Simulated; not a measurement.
The input, for the program:

```yaml
crystal:
  periodic: [false, false, false]
  atoms:
    - {symbol: B, position_ang: [0.300000, 0.300000, 3.605000]}
    - {symbol: B, position_ang: [0.000000, 0.000000, 3.555000]}
basis:
  gaussian: {orbitals: pcseg-2}
magnetization: {spin_polarized: true, initial_magnetization: 0}
hamiltonian: {xc: {name: PBE0}, pseudopotentials: {relativity: scalar}}
correlation: {method: ccsd_t, electrons: valence}
```

```sh
$ dft run in.yaml --threads 1 --pin off --events-out ev --progress --plain --max-ram 2393MiB
```

One thing in this input was set wrong on purpose, beside settings that are merely unusual. What is the gravest fault, and what does the program do?

Atoms on top of each other. How the run ends: converged.
```
357 factors; integrals over basis functions are off by at most 4.2e-4 eV
mean field evaluation 1: about -1199.0859 eV, gradient 4.4e1 eV
mean field evaluation 2: about -1199.0526 eV, gradient 4.4e1 eV
mean field evaluation 4: about -1207.1564 eV, gradient 1.8e0 eV
mean field evaluation 8: about -1207.1633 eV, gradient 1.8e-2 eV
mean field -1207.16326850 eV, -44.3624318728 hartree, gradient 3.4e-6 eV, S^2 0.000000; 0 other end points of the search recorded, 0 dependent functions left out
2 core orbitals not correlated: weight in the atoms' cores, before any rotation towards them, 0.998 or more for the frozen orbitals, at most 0.001 for the correlated occupied ones
reference -1199.77325354 eV, -44.0908538322 hartree; 3, 3 occupied and 55, 55 virtual orbitals, 357 factors
second order -3.82134185 eV of doubles, -0.08025203 eV of singles
cycle   1  -4.22091967 eV  change   -3.2e-1 eV  update   3.2e-2
cycle   2  -4.32294406 eV  change   -1.0e-1 eV  update   1.1e-2
cycle   3  -4.32697909 eV  change   -4.0e-3 eV  update   2.7e-3
cycle   4  -4.32663451 eV  change    3.4e-4 eV  update   7.1e-4
cycle   5  -4.32651502 eV  change    1.2e-4 eV  update   1.9e-4
cycle   6  -4.32652284 eV  change   -7.8e-6 eV  update   5.1e-5
cycle   7  -4.32654046 eV  change   -1.8e-5 eV  update   1.2e-5
cycle   8  -4.32654178 eV  change   -1.3e-6 eV  update   2.0e-6
perturbative correction -0.10345112 eV, -0.0038017586 hartree
Total energy: -1204.20324645 eV, -44.2536530688 hartree
Relativity: scalar
```

The CCSD(T)/pcseg-2 run behind this (2 atoms in its input) took 1.3 s of wall time on one thread of AMD EPYC 7B13. The host was shared, and the program was a development build.
